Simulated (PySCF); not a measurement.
Isomers of C4H4F2.

All values: PBE0/def2-SVPD (PySCF) at GFN2-xTB geometries, gas phase, one conformer each. Core orbitals are frozen in the response; Δα² is half the sum of the squared differences of the principal polarisabilities.

(1) Rank by dipole moment, highest first.
A. `[C@H]1(CC=C1F)F`
B. `FCC#CCF`
C. `C1(F)(C=CC1)F`
D. `CC1=CC1(F)F`

(2) Rank by polarisability anisotropy Δα, highest first.
A. `FC1(CC=C1)F`
B. `[F:1][CH2:2][C:3]1=[C:4]([F:5])[CH2:6]1` with F1–C2–C3–C4 -1°
C. `C1=C(C)C1(F)F`
D. `C(#C)C(C)(F)F`
E. `FCC#CCF`

Results:

(1) D (3.42 D), C (2.71 D), A (2.47 D), B (1.83 D).

(2) E (5.09 Å³), D (3.18 Å³), B (2.63 Å³), C (2.18 Å³), A (1.79 Å³).

All values together:

```tsv
SMILES	μ (D)	HOMO (eV)	LUMO (eV)	α (Å³)	Δα (Å³)
FC1=CC[C@H]1F	2.47	-7.79	-0.21	6.79	2.05
FC1(F)C=CC1	2.71	-8.28	-0.63	6.74	1.79
CC1=CC1(F)F	3.42	-8.26	-0.39	6.91	2.18
FCC1=C(F)C1	2.45	-7.29	0.37	7.08	2.63
FCC#CCF	1.83	-8.30	-0.26	7.50	5.09
FC1=C(F)CC1	2.43	-7.24	0.67	6.84	2.30
C#CC(C)(F)F	2.51	-8.82	-0.06	7.10	3.18
```

Conformers: `[F:1][CH2:2][C:3]1=[C:4]([F:5])[CH2:6]1` with F1–C2–C3–C4 -1°.

Timing: 7 timed runs behind this (TDDFT PBE0/def2-SVPD; inputs of 10 atoms) took 19 to 54 s of wall time each (median 41 s), on one thread of Arm Neoverse V1 or Intel Xeon at 2.5 GHz. The hosts were shared, so the times are rough.
